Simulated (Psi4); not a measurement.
**C4H6 (Bicyclo[1.1.0]butane): CCSD(T)/cc-pVDZ**

What is the vertical ionisation energy of C4H6 (Bicyclo[1.1.0]butane) at CCSD(T)/cc-pVDZ? Input form: a Python script.

The calculation is run with Psi4 1.11.

1 further run of the same task is left out (set aside as unsound or not needed).

**1. The molecule**

C4H6 has 10 atoms, charge 0, and is taken as a singlet. SMILES: `C1C2CC12`. The shape is that of a PBE0-D4/def2-TZVP optimisation.

Bond lengths: C1–C2 1.489 Å, C2–C3 1.489 Å, C1–C4 1.489 Å, C2–C4 1.478 Å, C3–C4 1.489 Å, C1–H5 1.086 Å, C1–H6 1.091 Å, C2–H7 1.078 Å, C3–H8 1.091 Å, C3–H9 1.086 Å, C4–H10 1.078 Å. Some angles: C1–C2–C3 98.3°, C1–C2–C4 60.3°, C3–C2–C4 60.3°, C2–C1–C4 59.5°, C2–C3–C4 59.5°, C1–C4–C2 60.3°, C1–C4–C3 98.3°, C2–C4–C3 60.3°, C1–C2–H7 130.1°, C3–C2–H7 130.1°.

**2. A single-point energy at CCSD(T)/cc-pVDZ**

Input file run.py:

```python
import psi4

psi4.set_memory('2200 MB')
psi4.set_num_threads(1)
psi4.core.set_output_file('c4h6.out', False)

mol = psi4.geometry("""
C     -0.94554336     1.75033993    -0.95669275
C     -0.90721972    -1.04609569    -0.64211004
C      0.44280063    -1.16091545     1.82460616
C      1.44051933     0.42093649    -0.27845114
H     -1.09819544     2.46921064    -2.87295063
H     -1.88794978     2.90556730     0.46700802
H     -1.32430117    -2.52338909    -1.98024401
H     -0.39062529    -0.23417486     3.46660809
H      1.45881188    -2.89273606     2.24962447
H      3.21170293     0.31123789    -1.27739817
units bohr
symmetry c1
""")

psi4.set_options({
    'basis': 'cc-pVDZ',
    'puream': True,
    'e_convergence': 1e-09,
    'd_convergence': 1e-08,
    'scf_type': 'pk',
    'num_frozen_docc': 4,
})

E, wfn = psi4.energy('ccsd(t)', return_wfn=True)
print(f'total energy {E:.8f} hartree = {E * 27.211386:.5f} eV')
```

Started as:

```bash
$ python run.py
```

c4h6.out:

```text
[...]
  Running in c1 symmetry.
[...]
  Nuclear repulsion =  116.967317420389804
[...]
  Multiplicity = 1
[...]
  Nalpha       = 15
  Nbeta        = 15
[...]
    Number of basis functions: 86
[...]
   @RHF iter   1:  -154.79890427368812    8.66890e-02   4.17154e-03 DIIS/ADIIS
[...]
   @RHF iter  10:  -154.88355864290492   -1.06866e-11   5.41180e-09 DIIS
[...]
    Orbital Energies [Eh]
    ---------------------
    Doubly Occupied:
       1A    -11.243606     2A    -11.243542     3A    -11.238169
       4A    -11.237483     5A     -1.223004     6A     -0.930125
       7A     -0.785472     8A     -0.784467     9A     -0.693571
      10A     -0.588119    11A     -0.581169    12A     -0.512180
      13A     -0.458364    14A     -0.433775    15A     -0.355128
[...]
  @RHF Final Energy:  -154.88355864290492
   => Energetics <=
    Nuclear Repulsion Energy =            116.9673174203898043
    One-Electron Energy =                -439.0854002788250909
    Two-Electron Energy =                 167.2345242155303708
    Total Energy =                       -154.8835586429049158
[...]
 Multipole Moments:
 ------------------------------------------------------------------------------------
     Multipole            Electronic (a.u.)      Nuclear  (a.u.)        Total (a.u.)
 ------------------------------------------------------------------------------------
 L = 1.  Multiply by 2.5417464519 to convert [e a0] to [Debye]
 Dipole X            :          0.1600303           -0.0336571            0.1263732
 Dipole Y            :         -0.1875603            0.0393520           -0.1482083
 Dipole Z            :         -0.2762042            0.0579894           -0.2182148
 Magnitude           :                                                    0.2924954
[...]
      * MP2 total energy                      = -155.432944430992734
[...]
      * CCSD total energy                     = -155.471045319579929
[...]
      * CCSD(T) total energy                  = -155.491623115337319
```

The script printed:

```text
total energy -155.49162312 hartree = -4231.14258 eV
```

Run time: 43 s. Hardware: 1 thread of Intel Xeon Platinum 8259CL at 2.50GHz (Skylake/Cascade Lake), shared host; peak memory 0.58 GiB.

**3. The doublet cation at the same level**

Input file run.py:

```python
import psi4

psi4.set_memory('2200 MB')
psi4.set_num_threads(1)
psi4.core.set_output_file('c4h6.out', False)

mol = psi4.geometry("""
1 2
C     -0.500360     0.926240    -0.506260
C     -0.480080    -0.553570    -0.339790
C      0.234320    -0.614330     0.965540
C      0.762290     0.222750    -0.147350
H     -0.581140     1.306650    -1.520300
H     -0.999060     1.537560     0.247130
H     -0.700790    -1.335320    -1.047900
H     -0.206710    -0.123920     1.834450
H      0.771970    -1.530770     1.190450
H      1.699560     0.164700    -0.675970
symmetry c1
""")

psi4.set_options({
    'basis': 'cc-pVDZ',
    'reference': 'uhf',
    'puream': True,
    'e_convergence': 1e-09,
    'd_convergence': 1e-08,
    'scf_type': 'pk',
    'num_frozen_docc': 4,
    'maxiter': 100,
})

result, w = psi4.energy('ccsd(t)', return_wfn=True)
print(f'total energy {result:.8f} hartree = {result * 27.211386:.5f} eV')
for k, v in sorted(psi4.core.scalar_variables().items()):
    print(f'{k:45s} {v:18.10f}')
```

Started as:

```bash
$ python run.py
```

c4h6.out:

```text
[...]
  Running in c1 symmetry.
[...]
  Nuclear repulsion =  116.967317409874767
[...]
  Multiplicity = 2
[...]
  Nalpha       = 15
  Nbeta        = 14
[...]
    Number of basis functions: 86
[...]
   @UHF iter   1:  -154.50648633666245    3.79107e-01   3.20356e-03 ADIIS/DIIS
[...]
   @UHF iter  14:  -154.58307673457699   -4.37694e-12   6.29913e-09 DIIS
[...]
   @S^2 Observed:                7.894614624E-01
[...]
    Orbital Energies [Eh]
    ---------------------
    Alpha Occupied:
       1A    -11.557080     2A    -11.556251     3A    -11.492040
       4A    -11.491999     5A     -1.534262     6A     -1.190453
       7A     -1.084901     8A     -1.059353     9A     -0.959519
      10A     -0.857082    11A     -0.846412    12A     -0.759403
      13A     -0.741250    14A     -0.703983    15A     -0.681331
    Alpha Virtual:
      16A     -0.015388    17A     -0.011504    18A      0.017465
      19A      0.032115    20A      0.037267    21A      0.081599
      22A      0.098915    23A      0.111599    24A      0.149346
      25A      0.149362    26A      0.184503    27A      0.327159
[...]
  @UHF Final Energy:  -154.58307673457699
   => Energetics <=
    Nuclear Repulsion Energy =            116.9673174098747666
    One-Electron Energy =                -431.0133777901413623
    Two-Electron Energy =                 159.4629836456895760
    Total Energy =                       -154.5830767345769914
  UHF NO Occupations:
  HONO-2 :   13  A 1.9982775
  HONO-1 :   14  A 1.9865291
[...]
 Multipole Moments:
 ------------------------------------------------------------------------------------
     Multipole            Electronic (a.u.)      Nuclear  (a.u.)        Total (a.u.)
 ------------------------------------------------------------------------------------
 L = 1.  Multiply by 2.5417464519 to convert [e a0] to [Debye]
 Dipole X            :          0.1505749           -0.0336571            0.1169178
 Dipole Y            :         -0.1764259            0.0393520           -0.1370739
 Dipole Z            :         -0.2598269            0.0579894           -0.2018375
 Magnitude           :                                                    0.2705502
[...]
      * MP2 total energy                      = -155.087664186350281
[...]
      * CCSD total energy                     = -155.134190608359290
[...]
      * CCSD(T) total energy                     = -155.153754929778643
```

It took 2.3 min on 1 thread of Intel Xeon Platinum 8259CL at 2.50GHz (Skylake/Cascade Lake), shared host; peak memory 0.61 GiB.

**4. What came out**

Level: CCSD(T)/cc-pVDZ, 4 core orbitals frozen.

| quantity | value |
| --- | --- |
| singlet C4H6: total energy | -155.49162 Eh |
| singlet C4H6: HOMO energy (Hartree–Fock orbitals) | -9.66 eV |
| singlet C4H6: LUMO energy (Hartree–Fock orbitals) | 5.26 eV |
| singlet C4H6: HOMO–LUMO gap (Hartree–Fock orbitals) | 14.92 eV |
| singlet C4H6: correlation energy (4 core orbitals frozen) | -608.1 mEh |
| singlet C4H6: (T) correction | -20.58 mEh |
| singlet C4H6: T1 diagnostic | 0.007 |
| doublet cation: total energy | -155.15375 Eh |
| doublet cation: HOMO energy (Hartree–Fock orbitals) (highest over α and β) | -18.54 eV |
| doublet cation: LUMO energy (Hartree–Fock orbitals) (lowest over α and β) | -6.74 eV |
| doublet cation: correlation energy (4 core orbitals frozen) | -570.7 mEh |
| doublet cation: (T) correction | -19.56 mEh |
| doublet cation: ⟨S²⟩ of the reference determinant | 0.789 |
| doublet cation: T1 diagnostic | 0.024 |
| vertical ionisation energy (to the doublet cation) | 9.194 eV |

Removing an electron at fixed nuclei costs 9.19 eV (212 kcal/mol). The triples (singlet C4H6) make up 3.4 % of the correlation energy. The triples (doublet cation) make up 3.4 % of the correlation energy.
